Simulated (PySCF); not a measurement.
Cartesian coordinates in Å; atom numbers follow the order of the lines, from 1:
```xyz
5

N     1.9053   -0.6405   -0.0370
C     0.7718   -0.3088    0.0284
C    -0.6016   -0.0602    0.1461
F    -1.2087    0.3513   -1.0694
H    -0.8537    0.6713    0.9320
```

Total charge -1.

Geometry: PBE0-D3(BJ)/def2-SVP; GIAO shifts from PySCF 2.14, gas phase, non-relativistic, averaged over equivalent atoms.

At PBE0/pcSseg-1 (73 basis functions, 3 s wall time on 1 thread of an Arm Neoverse V1, shared host):
| atoms | δ (ppm) |
| --- | --- |
| N1 | 358.5 |
| C2 | 147.4 |
| C3 | 112.7 |
| F4 | -353.0 |
| H5 | 6.11 |

Shifts are taken against calculated references (same method and geometry level): 15N (σ = 265.67 ppm) vs NH3; 13C (σ = 184.41 ppm), 1H (σ = 31.27 ppm) against TMS; 19F (σ = 177.25 ppm) vs CFCl3.

Estimate the result of repeating the calculation with wB97X-D/pcSseg-2.

Answers


```json
{"atoms": "N1", "δ at wB97X-D/pcSseg-2": "347.7", "change": "-10.8"}
{"atoms": "C2", "δ at wB97X-D/pcSseg-2": "151.1", "change": "+3.7"}
{"atoms": "C3", "δ at wB97X-D/pcSseg-2": "116.2", "change": "+3.5"}
{"atoms": "F4", "δ at wB97X-D/pcSseg-2": "-328.0", "change": "+25.0"}
{"atoms": "H5", "δ at wB97X-D/pcSseg-2": "6.34", "change": "+0.23"}
```

Shifts are taken against calculated references (same method and geometry level): 15N (260.06 ppm) vs NH3; 13C (184.42 ppm), 1H (31.36 ppm) against TMS; CFCl3 for 19F (186.42 ppm).

The largest change is at F4 (fluorine bonded to C). Cost: 158 basis functions, 7.7 s wall time on 1 thread of an Arm Neoverse V1, shared host.

Unscaled 19F shifts against computed CFCl3 carry errors that often reach 10 to 50 ppm. Experimental scales use liquid or dissolved standards, which lie at an offset from isolated NH3 (liquid NH3: subtract about 20 ppm). Unscaled 15N shifts of sp2 nitrogen come out 20 to 40 ppm too high even then.
